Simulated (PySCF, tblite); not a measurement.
Species: N-methylacrylamide, C₄H₇NO.
SMILES with atom numbers: `[CH2:1]=[CH:2][C:3](=[O:4])[NH:5][CH3:6]` (hydrogens: H7, H8 on C1; H9 on C2; H10 on N5; H11, H12, H13 on C6)

Computed with GFN2-xTB (tblite), gas phase: nudged elastic band of 9 images (0 to 8), spring 0.2 eV/Å², climbing image at the end, force threshold 0.05 eV/Å. The top image wasn't refined or checked by frequencies; at this threshold it can lie a kcal/mol or more above the true saddle point of the method.

Path: rotation about C3–N5 (amide carbonyl carbon, amide nitrogen), followed by the dihedral C2–C3–N5–C6.

Image 0 (start, dihedral 180°):
```
atom  x, y, z in Å
C1      2.387    0.319    1.019
C2      1.485    0.241    0.053
C3      0.055   -0.017    0.366
O4     -0.367   -0.166    1.496
N5     -0.745   -0.069   -0.729
C6     -2.163   -0.310   -0.642
H7      2.080    0.195    2.044
H8      3.430    0.504    0.829
H9      1.750    0.361   -0.989
H10    -0.348    0.060   -1.645
H11    -2.726    0.527   -1.061
H12    -2.408   -0.418    0.414
H13    -2.434   -1.226   -1.172
```

Image 8 (end, +0.106 eV, dihedral 0°):
```
atom  x, y, z in Å
C1      2.112    0.544    1.088
C2      0.929    0.496    0.493
C3      0.343   -0.812    0.113
O4      0.914   -1.867    0.326
N5     -0.871   -0.827   -0.495
C6     -1.778    0.227   -0.868
H7      2.644   -0.371    1.293
H8      2.576    1.470    1.381
H9      0.379    1.398    0.278
H10    -1.186   -1.764   -0.715
H11    -1.962    0.201   -1.946
H12    -1.372    1.201   -0.614
H13    -2.733    0.105   -0.350
```

Q: What do the inner images look like?

A: 
Image 1: +0.073 eV, dihedral -160°
```
atom  x, y, z in Å
C1      2.360    0.377    1.027
C2      1.477    0.223    0.052
C3      0.095   -0.241    0.337
O4     -0.304   -0.528    1.448
N5     -0.720   -0.227   -0.751
C6     -2.155   -0.230   -0.632
H7      2.107    0.075    2.030
H8      3.334    0.805    0.867
H9      1.691    0.524   -0.964
H10    -0.326   -0.120   -1.671
H11    -2.573    0.582   -1.231
H12    -2.390   -0.064    0.419
H13    -2.599   -1.175   -0.949
```

Image 2: +0.293 eV, dihedral -144°
```
atom  x, y, z in Å
C1      2.321    0.415    1.043
C2      1.453    0.244    0.057
C3      0.138   -0.402    0.292
O4     -0.230   -0.810    1.374
N5     -0.702   -0.318   -0.784
C6     -2.123   -0.145   -0.621
H7      2.152   -0.055    1.998
H8      3.202    1.026    0.940
H9      1.579    0.725   -0.903
H10    -0.347   -0.449   -1.715
H11    -2.468    0.605   -1.336
H12    -2.281    0.228    0.390
H13    -2.699   -1.063   -0.752
```

Image 3: +0.635 eV, dihedral -134°
```
atom  x, y, z in Å
C1      2.288    0.453    1.073
C2      1.414    0.325    0.084
C3      0.179   -0.475    0.224
O4     -0.145   -1.070    1.225
N5     -0.666   -0.290   -0.889
C6     -2.071   -0.053   -0.622
H7      2.183   -0.129    1.974
H8      3.118    1.137    1.021
H9      1.473    0.917   -0.818
H10    -0.499   -0.945   -1.640
H11    -2.431    0.649   -1.378
H12    -2.143    0.424    0.354
H13    -2.703   -0.944   -0.626
```

Image 4 (top): +0.799 eV, dihedral -117°
```
atom  x, y, z in Å
C1      2.244    0.498    1.089
C2      1.325    0.432    0.134
C3      0.204   -0.525    0.183
O4      0.006   -1.310    1.077
N5     -0.642   -0.400   -0.971
C6     -2.006    0.026   -0.646
H7      2.194   -0.157    1.944
H8      3.064    1.195    1.051
H9      1.344    1.071   -0.736
H10    -0.677   -1.296   -1.450
H11    -2.333    0.730   -1.413
H12    -2.010    0.537    0.317
H13    -2.718   -0.801   -0.595
```

Image 5: +0.527 eV, dihedral -80°
```
atom  x, y, z in Å
C1      2.152    0.557    1.088
C2      1.166    0.494    0.201
C3      0.264   -0.677    0.156
O4      0.431   -1.669    0.833
N5     -0.694   -0.642   -0.862
C6     -1.908    0.147   -0.692
H7      2.233   -0.192    1.860
H8      2.902    1.329    1.074
H9      1.062    1.210   -0.599
H10    -0.919   -1.589   -1.146
H11    -2.066    0.817   -1.539
H12    -1.858    0.733    0.224
H13    -2.771   -0.519   -0.615
```

Image 6: +0.192 eV, dihedral -42°
```
atom  x, y, z in Å
C1      2.073    0.584    1.085
C2      1.056    0.479    0.241
C3      0.327   -0.805    0.105
O4      0.752   -1.851    0.559
N5     -0.790   -0.801   -0.681
C6     -1.817    0.216   -0.718
H7      2.309   -0.236    1.744
H8      2.697    1.459    1.146
H9      0.793    1.271   -0.445
H10    -1.112   -1.737   -0.890
H11    -1.817    0.766   -1.663
H12    -1.685    0.918    0.104
H13    -2.791   -0.262   -0.604
```

Image 7: +0.094 eV, dihedral -8°
```
atom  x, y, z in Å
C1      2.069    0.566    1.094
C2      0.988    0.481    0.333
C3      0.359   -0.837    0.071
O4      0.914   -1.891    0.329
N5     -0.871   -0.848   -0.502
C6     -1.781    0.234   -0.779
H7      2.479   -0.323    1.546
H8      2.572    1.498    1.286
H9      0.566    1.352   -0.144
H10    -1.210   -1.777   -0.711
H11    -1.780    0.493   -1.843
H12    -1.517    1.116   -0.200
H13    -2.793   -0.063   -0.497
```

The largest changes of bonds and angles from start to top: C3–N5 1.357 → 1.436 Å, N5–C6 1.441 → 1.466 Å, C2–C3 1.486 → 1.476 Å, C3=O4 1.216 → 1.206 Å, C3–N5–H10 119.8 → 108.8°, C3–N5–C6 122.6 → 113.3°, C6–N5–H10 117.6 → 109.2°. GFN2-xTB torsional profiles can miss by a kcal/mol or more and can put conformers in the wrong order.

Q: What do single points at PBE0/pcSseg-1 (PySCF, no dispersion term) give on some images?

A: 
```tsv
image	GFN2-xTB E (eV)	DFT E (eV)	HOMO (eV)	LUMO (eV)	dipole (D)
0	0.000	0.000	-7.34	-0.91	3.60
2	0.293	0.355	-7.16	-1.07	3.45
4	0.799	0.968	-6.86	-1.82	1.53
6	0.192	0.298	-7.06	-1.11	3.52
8	0.106	0.191	-7.18	-0.97	3.90
```

Energies count from image 0 at each level. At the GFN2-xTB top the DFT energy is 22.3 kcal/mol against 18.4; the geometries weren't optimised at the DFT level.

Wall time of the runs with 13 atoms in the input: PBE0/pcSseg-1 NMR shielding in PySCF (5 runs), 28 to 32 s each. They ran on one thread (processor not recorded). The times give a sense of scale.
